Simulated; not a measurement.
Ideal-gas functions of BClH$_{3}$N (`NBCl`) at 500 K and 1 bar, from a frequency run at PBE0-D4/def2-TZVP.

Molar mass 63.3 g/mol, point group Cs (symmetry number 1), electronic degeneracy 1, moments of inertia 9.732, 92.02, 101.753 u Å². Harmonic wavenumbers (cm⁻¹, unscaled): 351, 548, 611, 709, 889, 932, 1138, 1360, 1629, 2666, 3618, 3722.

Use S(trans) = R[1.5 ln M + 2.5 ln T − 1.1517]; rotational temperatures θ = 24.2544 K / I; S(rot) = R[ln(√π/σ · √(T³/θAθBθC)) + 1.5]; for each mode x = 1.438777 ν̃/T, S = R[x/(eˣ − 1) − ln(1 − e⁻ˣ)] and H = RT x/(eˣ − 1); 1 cm⁻¹ = 0.0119627 kJ/mol; R = 8.31446 J/(mol·K).

Question: By hand: the entropy, in J/(mol·K).

Answer: Translation 171.3. Rotation: θ = 2.4922, 0.2636, 0.2384 K, giving 102.4. Vibration, mode by mode: 8.58, 5.34, 4.62, 3.69, 2.46, 2.23, 1.39, 0.83, 0.44, 0.03, 0.00, 0.00, in all 29.6. Electronic 0.0. Sum 303.3 J/(mol·K).

Question: By hand: H − E and G − E in kJ/mol, counted from the electronic energy.

Answer: Zero-point energy ½ × 18173 × 0.0119627 = 108.7; thermal vibration 9.7; translation, rotation and pV give 4 RT = 16.6. H − E = 135.0 kJ/mol, and G − E = 135.0 − 500 × 303.3/1000 = -16.7 kJ/mol.

Vibration gives 10 % of the entropy. The sum counts one conformer and one mirror image; others add a mixing term.

Wall-clock times of runs on this molecule (6 atoms): PBE0-D4/def2-TZVP relaxation, 18 s; PBE0-D4/def2-TZVP vibrational analysis, 80 s. They ran on 2 threads (processor not recorded). The program was a development build.
